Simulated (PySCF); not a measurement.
C4H4F (charge +1).
Numbering: `[CH3:1][c:2]1[cH+:3][c:4]1[F:5]` (hydrogens: H6, H7, H8 on C1; H9 on C3)

Structure optimised with GFN2-xTB, isolated species.

Problem. Give the optimised bond lengths and angles.

Solution. 
| bond | length (pm) | order |
| --- | --- | --- |
| C1–C2 | 142.5 | single |
| C2–C3 | 140.3 | aromatic |
| C3–C4 | 136.7 | aromatic |
| C4–F5 | 126.5 | single |
| C2–C4 | 139.7 | aromatic |
| C1–H6, C1–H7, C1–H8 | 109.4 | single |
| C3–H9 | 107.2 | single |

Bonds in one row agree within 1 pm and their mean is given. Orders are formal, as drawn. A selection of angles:
| angle | degrees |
| --- | --- |
| C2–C1–H6 | 112.4 |
| C2–C1–H7 | 109.8 |
| H6–C1–H7 | 110.3 |
| H7–C1–H8 | 104.1 |
| C1–C2–C3 | 150.4 |
| C1–C2–C4 | 151.1 |
| C3–C2–C4 | 58.5 |
| C2–C3–C4 | 60.6 |
| C2–C3–H9 | 149.8 |
| C4–C3–H9 | 149.6 |
| C3–C4–F5 | 149.3 |
| C2–C4–C3 | 61.0 |
| C2–C4–F5 | 149.8 |

The 5 heavy atoms lie in one plane (0.000 Å rms). The C–C distances run from 1.367 Å (C3–C4, drawn aromatic) to 1.425 Å (C1–C2, drawn single), a spread of 0.058 Å. C2 (unsaturated ring carbon) has angles 151.1°, 150.4° and 58.5°, sum 360.0°, 0.00 Å off the plane of its three neighbours. The 3-membered ring C2–C3–C4 has internal angles of 58.5° to 61.0°. C4 (unsaturated ring carbon) is planar (angles 149.8°, 149.3° and 61.0°, sum 360.0°, 0.00 Å off the plane of its three neighbours). C3 (unsaturated ring CH carbon) is planar (angles 149.8°, 149.6° and 60.6°, sum 360.0°, 0.00 Å off the plane of its three neighbours).

Point group: Cs (every atom within 0.08 Å of its image). No frequency check.

These are computed values.

Run time: the PBE0/pcSseg-1 NMR shielding run behind this (9 atoms in its input) took 17 s (wall time) on one thread (processor not recorded).
